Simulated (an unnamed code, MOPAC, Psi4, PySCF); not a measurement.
Species: acetic acid, C2H4O2, charge 0, multiplicity 1. SMILES: CC(=O)O
Geometry from a B3LYP-D3(BJ)/def2-TZVP (unnamed code) optimisation:
```
C
O 1 1.2025
O 1 1.3558 2 122.39
H 3 0.9701 1 106.86 2 -0.03
C 1 1.5012 2 126.08 3 -179.94
H 5 1.0858 1 109.58 2 -0.86
H 5 1.0907 6 110.18 1 120.98
H 5 1.0909 6 110.09 7 118.23
```

Property: size of the dipole moment, in D. Set-up: LANL2DZ all-electron up to Ne; non-relativistic; no spin-orbit coupling; 6-31G* and kin with 6d, 5d where marked; dispersion terms only where a functional's name holds one; 6-311+G** with 5d. First-principles rows: single points at B3LYP-D3(BJ) geometries (unnamed code). Semi-empirical rows: dipoles at the shared geometry.

Measured values: NIST CCCBDB, as tabulated in the package chemicals; dipoles are vibrational averages and may belong to another conformer or a mix. 

Value to compare with, the measured value: 1.70 D.

| level | program | size of the dipole moment (D) | error |
|---|---|---|---|
| PM3 | MOPAC | 1.62 | -0.08 |
| PM6 | MOPAC | 1.92 | 0.22 |
| BLYP/6-31G* | unnamed code | 1.51 | -0.19 |
| B3LYP/3-21G | unnamed code | 1.35 | -0.35 |
| B3LYP/LANL2DZ | unnamed code | 1.60 | -0.10 |
| B3LYP/6-31G* | unnamed code | 1.57 | -0.13 |
| B3LYP/6-31G** | unnamed code | 1.59 | -0.11 |
| B3LYP/6-311+G** | unnamed code | 1.73 | 0.03 |
| wB97X-D/6-311+G** | Psi4 | 1.76 | 0.06 |
| B3PW91/6-31G* (5d) | PySCF | 1.58 | -0.12 |

Among the 10 habitual levels, B3LYP/3-21G lies farthest from the measured value (-0.35 D); 3 of 10 lie above it, and their mean absolute error is 0.14 D, the median 0.11. One case shows no general order.

The levels are drawn from those run, B3LYP/6-31G* more often than the rest, none by its result; runs whose electronic state is in doubt are left out.
